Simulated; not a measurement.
System: GaS (P6₃/mmc, No. 194). Method: PBE0-D3(BJ) (plane waves, PAW).

The cell is the one relaxed with PBE-D3(BJ): a = b = 3.590 Å, c = 15.450 Å, α = β = 90.00°, γ = 120.00°.

Task: Give the computed interlayer binding energy.

Result: 
- interlayer binding energy: 21.5 meV/Å²

Static lattice: no zero-point or thermal effects.

The program is a code for electronic structure.
